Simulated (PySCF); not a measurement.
# Telling isomers of C$_{7}$H$_{8}$ apart by NMR

PySCF 2.14 calculation with J: B3LYP/pcJ-1 (spin–dipole term left out of most H,H and C,H couplings), geometry from GFN2-xTB and shieldings: GIAO PBE0/pcSseg-1; a single conformation, in vacuum, fast rotation and ring inversion assumed for equivalent nuclei, relativity neglected.

Shifts are taken against calculated references (same method and geometry level): ¹H, ¹³C vs TMS. Multiplet labels drop J under 1 Hz and among equivalent protons, and merge close values. Unscaled 3J(H,H) run several per cent high. Where no couplings were computed, multiplicities follow the n + 1 count of equivalent neighbours, and m marks all less simple cases (inequivalent or close neighbours, rings, F or P nearby). Shifts are as computed. Against solution values, carbons near 30 ppm lie about +3 ppm off and those near 130 ppm about +5 ppm. Of 1211 compounds with measured shifts, 218 miss one by over three times the rms of a fit or turn the order of signals round; such compounds aren't used in these exercises.

(1) Tabulate the signals of `C#C[C@H]1CC12CC2`, `C=C(C)C1=CC1=C`, `C1=C[C@H]2C=C[C@@H]1C2` and their relative energies.

(2) What is the quickest way to tell C#C[C@H]1CC12CC2 from C1=C[C@H]2C=C[C@@H]1C2?

(3) What is the quickest way to tell C=C(C)C1=CC1=C from C1=C[C@H]2C=C[C@@H]1C2?

(4) What is the quickest way to tell C#C[C@H]1CC12CC2 from C=C(C)C1=CC1=C?

Answers

(1) 
```tsv
SMILES	carbon types	δC	δH	E rel. (kcal/mol)
C#C[C@H]1CC12CC2	2×C 2×CH 3×CH2	91.0, 71.6, 19.8, 19.4, 11.0, 10.7, 8.5	1.71 (ddd, 1H), 1.22 (d, 1H), 1.18 (dd, 1H), 1.14 (m, 1H), 1.07 (t, 1H), 0.97 (m, 1H), 0.89 (m, 1H), 0.85 (m, 1H)	41.7
C=C(C)C1=CC1=C	3×C 1×CH 2×CH2 1×CH3	147.7, 137.1, 135.5, 133.3, 125.4, 66.0, 23.3	7.80 (s, 1H), 6.09 (br s, 1H), 5.91 (br s, 1H), 4.08 (m, 1H), 4.05 (m, 1H), 2.19 (s, 3H)	36.7
C1=C[C@H]2C=C[C@@H]1C2	6×CH 1×CH2	154.0, 82.0, 53.6	7.21 (m, 4H), 3.47 (m, 2H), 2.19 (m, 2H)	0.0
```

Energies are electronic energies at PBE0/pcSseg-1 on these geometries, without zero-point or thermal terms, each for the one conformer computed, which needn't be the lowest.

(2) Count the carbon signals: 7 against 3. The first has an alkyne carbon (C) at 91.0 ppm, the second an alkene CH at 154.0 ppm. In the proton spectra the most deshielded non-exchanging signals are 1.71 (ddd, J = 8.9, 5.2, 3.0 Hz, 1H) and 7.21 (m, 4H).

(3) Count the carbon signals: 7 against 3. The first has a fully substituted alkene carbon (C) at 147.7 ppm, the second an allylic sp3 CH at 53.6 ppm. Their most deshielded carbons lie at 147.7 and 154.0 ppm. In the proton spectra the most deshielded non-exchanging signals are 7.80 (s, 1H) and 7.21 (m, 4H).

(4) Both give the same number of carbon signals, but DEPT or the intensities differ. The first has a terminal alkyne carbon (CH) at 71.6 ppm, the second a terminal =CH2 carbon at 135.5 ppm. Their most deshielded carbons lie at 91.0 and 147.7 ppm. In the proton spectra the most deshielded non-exchanging signals are 1.71 (ddd, J = 8.9, 5.2, 3.0 Hz, 1H) and 7.80 (s, 1H).

Wall times with 15 atoms in the input: PBE0/pcSseg-1 NMR shielding (3 runs), 14 to 20 s each; B3LYP/pcJ-1 indirect spin-spin coupling, 82 s. They ran on one thread of Arm Neoverse V1 or Arm Neoverse V2 (where recorded). The times give a sense of scale, and aren't a controlled comparison. Some hosts were shared with other jobs.
